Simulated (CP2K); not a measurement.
# AlH3 (SMILES [AlH3]) at B97-2-D3(0)/pob-TZVP-rev2 (lebedev grid 302, ngrids 4, radial grid 150)

What is the energy change on altering one bond length of AlH3 at B97-2-D3(0)/pob-TZVP-rev2 (lebedev grid 302, ngrids 4, radial grid 150)? 

The calculation is run with CP2K 2026.2.

1 further run of the same task is left out (set aside as unsound or not needed). Runs told in other sessions of the task aren't counted.

## Step 1: The molecule

AlH3: 4 atoms, total charge 0, spin state singlet. SMILES: `[AlH3]`. The coordinates come from a PBE0-D4/def2-TZVP relaxation.

Bond lengths: Al1–H2 1.586 Å, Al1–H3 1.586 Å, Al1–H4 1.586 Å. Angles: H2–Al1–H3 120.0°, H2–Al1–H4 120.0°, H3–Al1–H4 120.0°.

## Step 2: The charge distribution at B97-2-D3(0)/pob-TZVP-rev2 (lebedev grid 302, ngrids 4, radial grid 150)

molecule.xyz

```xyz
4

Al     0.013700    -0.014800    -0.005100
H      0.633200     0.670900     1.283600
H     -1.340800    -0.832000     0.105100
H      0.749400     0.115700    -1.403900
```

molecule.inp

```
&GLOBAL
   PROJECT_NAME molecule
   RUN_TYPE ENERGY_FORCE
   PRINT_LEVEL MEDIUM
&END GLOBAL

&FORCE_EVAL
   METHOD QS
   &DFT
      BASIS_SET_FILE_NAME BASIS_pob
      POTENTIAL_FILE_NAME POTENTIAL
      CHARGE 0
      MULTIPLICITY 1
      &QS
         METHOD GAPW
         EPS_DEFAULT 1.0E-10
      &END QS
      &MGRID
         CUTOFF 220
         REL_CUTOFF 60
         NGRIDS 4
      &END MGRID
      &POISSON
         PERIODIC NONE
         POISSON_SOLVER MULTIPOLE
      &END POISSON
      &SCF
         SCF_GUESS ATOMIC
         EPS_SCF 1.0E-07
         MAX_SCF 40
         &OT ON
            MINIMIZER DIIS
            PRECONDITIONER FULL_ALL
         &END OT
         &OUTER_SCF
            EPS_SCF 1.0E-07
            MAX_SCF 8
         &END OUTER_SCF
      &END SCF
      &XC
         &XC_FUNCTIONAL
            &HYB_GGA_XC_B97_2
            &END HYB_GGA_XC_B97_2
         &END XC_FUNCTIONAL
         &HF
            FRACTION 0.21
            &SCREENING
               EPS_SCHWARZ 1.0E-09
               SCREEN_ON_INITIAL_P F
            &END SCREENING
            &INTERACTION_POTENTIAL
               POTENTIAL_TYPE COULOMB
            &END INTERACTION_POTENTIAL
            &MEMORY
               MAX_MEMORY 1050
            &END MEMORY
         &END HF
         &VDW_POTENTIAL
            POTENTIAL_TYPE PAIR_POTENTIAL
            &PAIR_POTENTIAL
               TYPE DFTD3
               PARAMETER_FILE_NAME dftd3.dat
               REFERENCE_FUNCTIONAL B97-2
               R_CUTOFF 15
            &END PAIR_POTENTIAL
         &END VDW_POTENTIAL
      &END XC
      &PRINT
         &MOMENTS
            PERIODIC F
            REFERENCE COM
            MAX_MOMENT 1
         &END MOMENTS
         &MO_CUBES
            NLUMO 1
            NHOMO -1
            WRITE_CUBE F
         &END MO_CUBES
         &HIRSHFELD OFF
         &END HIRSHFELD
         &MO_MOLDEN ON
            NDIGITS 8
            NLUMO 1
         &END MO_MOLDEN
         &OVERLAP_CONDITION ON
         &END OVERLAP_CONDITION
      &END PRINT
   &END DFT
   &SUBSYS
      &CELL
         ABC [angstrom] 9.1 8.5 9.7
         PERIODIC NONE
      &END CELL
      &TOPOLOGY
         COORD_FILE_NAME molecule.xyz
         COORD_FILE_FORMAT XYZ
         &CENTER_COORDINATES
         &END CENTER_COORDINATES
      &END TOPOLOGY
      &KIND Al
         BASIS_SET pob-TZVP-rev2
         POTENTIAL ALL
         LEBEDEV_GRID 302
         RADIAL_GRID 150
      &END KIND
      &KIND H
         BASIS_SET pob-TZVP-rev2
         POTENTIAL ALL
         LEBEDEV_GRID 302
         RADIAL_GRID 150
      &END KIND
   &END SUBSYS
   &PRINT
      &FORCES ON
      &END FORCES
   &END PRINT
&END FORCE_EVAL
```

Started as:

```console
OMP_NUM_THREADS=1 cp2k.psmp molecule.inp > molecule.out
```

Output:

```text
CP2K| version string:                                       CP2K version 2026.2
[...]
 GLOBAL| Method name                                                        CP2K
[...]
 GLOBAL| Run type                                                   ENERGY_FORCE
[...]
 DFT| Spin restricted Kohn-Sham (RKS) calculation                            RKS
 DFT| Multiplicity                                                             1
[...]
 DFT| Charge                                                                   0
[...]
 FUNCTIONAL| HYB_GGA_XC_B97_2:
[...]
 QS| Method:                                                                GAPW
[...]
 QS| Density cutoff [a.u.]:                                                110.0
[...]
 QS| Relative density cutoff [a.u.]:                                        30.0
[...]
                             - Atoms:                                          4
[...]
                             - Spherical basis functions:                     40
[...]
 Number of electrons:                                                         16
[...]
     1 OT DIIS     0.15E+00    1.6     0.38914074      -238.6472027413 -2.39E+02
[...]
    37 OT DIIS     0.15E+00    0.8     0.00000008      -244.1876418357 -9.07E-12
  *** SCF run converged in    37 steps ***
[...]
  Overlap energy of the core charge distribution:               0.00000001512023
  Self energy of the core charge distribution:               -110.17368812057575
  Core Hamiltonian energy:                                   -131.57167751634151
  Hartree energy:                                              26.32693482519363
  Exchange-correlation energy:                                 -4.31799913250460
  Hartree-Fock Exchange energy:                                -4.04010140001166
  Dispersion energy:                                           -0.00046911513804
[...]
                     Mulliken Population Analysis
 #  Atom  Element  Kind  Atomic population                           Net charge
       1     Al       1         11.918133                              1.081867
       2     H        2          1.360742                             -0.360742
       3     H        2          1.360722                             -0.360722
       4     H        2          1.360403                             -0.360403
 # Total charge                             16.000000                 -0.000000
[...]
  Dipole moment [Debye]
    X= -0.4099812E-02 Y= -0.7107213E-03 Z=  0.1553484E-03  Total=      0.0041639
[...]
 HOMO - LUMO gap [eV] :    8.001840
[...]
 ENERGY| Total FORCE_EVAL ( QS ) energy [hartree]           -244.187641835705506
 FORCES| Atomic forces [hartree/bohr]
 FORCES|   Atom     x               y               z               |f|
 FORCES|      1  3.78622329E-03  2.16956199E-03 -1.25939644E-04   4.36558665E-03
 FORCES|      2 -1.23812138E-03 -1.29196324E-03 -2.51980271E-03   3.09055323E-03
 FORCES|      3  2.72627109E-03  1.58579263E-03 -2.00026840E-04   3.16026946E-03
 FORCES|      4 -1.45710802E-03 -2.02049545E-04  2.75506821E-03   3.12320167E-03
 FORCES| Sum     3.81726498E-03  2.26134183E-03 -9.07009809E-05
 FORCES| Total atomic force                                       4.43772526E-03
[...]
```

Run time: 32 s. Hardware: 1 thread of Arm Neoverse V1, shared host; peak memory 0.38 GiB.

Atomic charges (e):

| atom | Mulliken |
| --- | --- |
| Al1 | +1.082 |
| H2 | -0.361 |
| H3 | -0.361 |
| H4 | -0.360 |

## Step 3: The distorted shape

molecule.xyz

```xyz
4

Al    -0.110184    -0.151922    -0.262806
H      0.633200     0.670900     1.283600
H     -1.464684    -0.969122    -0.152606
H      0.625516    -0.021422    -1.661606
```

molecule.inp

```
&FORCE_EVAL
    METHOD QS
    &DFT
        BASIS_SET_FILE_NAME BASIS_pob
        POTENTIAL_FILE_NAME POTENTIAL
        &QS
            METHOD GAPW
            EPS_DEFAULT 1.0E-10
        &END QS
        &MGRID
            CUTOFF 220
            REL_CUTOFF 60
            NGRIDS 4
        &END MGRID
        &POISSON
            PERIODIC NONE
            POISSON_SOLVER MULTIPOLE
        &END POISSON
        &SCF
            SCF_GUESS ATOMIC
            EPS_SCF 1.0E-07
            MAX_SCF 40
            &OT
                MINIMIZER DIIS
                PRECONDITIONER FULL_ALL
            &END OT
            &OUTER_SCF
                EPS_SCF 1.0E-07
                MAX_SCF 8
            &END OUTER_SCF
        &END SCF
        &XC
            &XC_FUNCTIONAL
                &HYB_GGA_XC_B97_2
                &END HYB_GGA_XC_B97_2
            &END XC_FUNCTIONAL
            &HF
                FRACTION 0.21
                &SCREENING
                    EPS_SCHWARZ 1.0E-09
                &END SCREENING
                &MEMORY
                    MAX_MEMORY 1050
                &END MEMORY
            &END HF
            &VDW_POTENTIAL
                POTENTIAL_TYPE PAIR_POTENTIAL
                &PAIR_POTENTIAL
                    TYPE DFTD3
                    PARAMETER_FILE_NAME dftd3.dat
                    REFERENCE_FUNCTIONAL B97-2
                    R_CUTOFF 15
                &END PAIR_POTENTIAL
            &END VDW_POTENTIAL
        &END XC
        &PRINT
            &MOMENTS
                PERIODIC F
                REFERENCE COM
                MAX_MOMENT 1
            &END MOMENTS
            &MO_CUBES
                NLUMO 1
                NHOMO -1
                WRITE_CUBE F
            &END MO_CUBES
            &HIRSHFELD OFF
            &END HIRSHFELD
            &MO_MOLDEN ON
                NDIGITS 8
                NLUMO 1
            &END MO_MOLDEN
            &OVERLAP_CONDITION ON
            &END OVERLAP_CONDITION
        &END PRINT
    &END DFT
    &SUBSYS
        &CELL
            ABC 9.1 8.6 9.9
            PERIODIC NONE
        &END CELL
        &TOPOLOGY
            COORD_FILE_NAME molecule.xyz
            COORD_FILE_FORMAT XYZ
            &CENTER_COORDINATES
            &END CENTER_COORDINATES
        &END TOPOLOGY
        &KIND Al
            BASIS_SET pob-TZVP-rev2
            POTENTIAL ALL
            LEBEDEV_GRID 302
            RADIAL_GRID 150
        &END KIND
        &KIND H
            BASIS_SET pob-TZVP-rev2
            POTENTIAL ALL
            LEBEDEV_GRID 302
            RADIAL_GRID 150
        &END KIND
    &END SUBSYS
    &PRINT
        &FORCES ON
        &END FORCES
    &END PRINT
&END FORCE_EVAL

&GLOBAL
    PROJECT molecule
    RUN_TYPE ENERGY_FORCE
    PRINT_LEVEL MEDIUM
&END GLOBAL
```

Started as:

```console
OMP_NUM_THREADS=1 cp2k.psmp -i molecule.inp -o molecule.out
```

Output, cut to the lines that bear on the results:

```text
CP2K| version string:                                       CP2K version 2026.2
[...]
 GLOBAL| Method name                                                        CP2K
[...]
 GLOBAL| Run type                                                   ENERGY_FORCE
[...]
 DFT| Spin restricted Kohn-Sham (RKS) calculation                            RKS
 DFT| Multiplicity                                                             1
[...]
 DFT| Charge                                                                   0
[...]
 FUNCTIONAL| HYB_GGA_XC_B97_2:
[...]
 QS| Method:                                                                GAPW
[...]
 QS| Density cutoff [a.u.]:                                                110.0
[...]
 QS| Relative density cutoff [a.u.]:                                        30.0
[...]
                             - Atoms:                                          4
[...]
                             - Spherical basis functions:                     40
[...]
 Number of electrons:                                                         16
[...]
     1 OT DIIS     0.15E+00    1.6     0.38454665      -238.7970873541 -2.39E+02
[...]
    39 OT DIIS     0.15E+00    0.8     0.00000009      -244.1689921849 -2.05E-12
  *** SCF run converged in    39 steps ***
[...]
  Overlap energy of the core charge distribution:               0.00000001007946
  Self energy of the core charge distribution:               -110.17368812057575
  Core Hamiltonian energy:                                   -131.67829973210578
  Hartree energy:                                              26.42767929107367
  Exchange-correlation energy:                                 -4.28103137186409
  Hartree-Fock Exchange energy:                                -4.02825532737635
  Dispersion energy:                                           -0.00036325092430
[...]
                     Mulliken Population Analysis
 #  Atom  Element  Kind  Atomic population                           Net charge
       1     Al       1         11.959504                              1.040496
       2     H        2          1.346993                             -0.346993
       3     H        2          1.346912                             -0.346912
[...]
  Dipole moment [Debye]
    X= -0.2534191E+00 Y= -0.2780437E+00 Z= -0.5174735E+00  Total=      0.6397721
[...]
 HOMO - LUMO gap [eV] :    7.233414
[...]
 ENERGY| Total FORCE_EVAL ( QS ) energy [hartree]           -244.168992184882200
[...]
```

It took 35 s on 1 thread of Arm Neoverse V1, shared host; peak memory 0.39 GiB.

Atomic charges (e):

| atom | Mulliken |
| --- | --- |
| Al1 | +1.040 |
| H2 | -0.347 |
| H3 | -0.347 |
| H4 | -0.347 |

## Step 4: Summary of results

At B97-2-D3(0)/pob-TZVP-rev2 (lebedev grid 302, ngrids 4, radial grid 150):

```
                                                          quantity          value
                                         first shape: total energy  -244.18764 Eh
                                        first shape: dipole moment         0.00 D
                                          first shape: HOMO energy       -7.96 eV
                                          first shape: LUMO energy        0.04 eV
                                        first shape: HOMO–LUMO gap        8.00 eV
                                    first shape: dispersion energy   -1.23 kJ/mol
                                     distorted shape: total energy  -244.16899 Eh
                                    distorted shape: dipole moment         0.64 D
                                      distorted shape: HOMO energy       -7.36 eV
                                      distorted shape: LUMO energy       -0.13 eV
                                    distorted shape: HOMO–LUMO gap        7.23 eV
                                distorted shape: dispersion energy   -0.95 kJ/mol
                         distorted shape: largest force on an atom     2.537 eV/Å
energy change with the Al1–H2 bond stretched from 1.586 to 1.903 Å       0.507 eV
```

With the Al1–H2 bond stretched from 1.586 to 1.903 Å the energy rises by 0.51 eV (49.0 kJ/mol). The first shape isn't relaxed at this level, so the change isn't measured from a minimum.
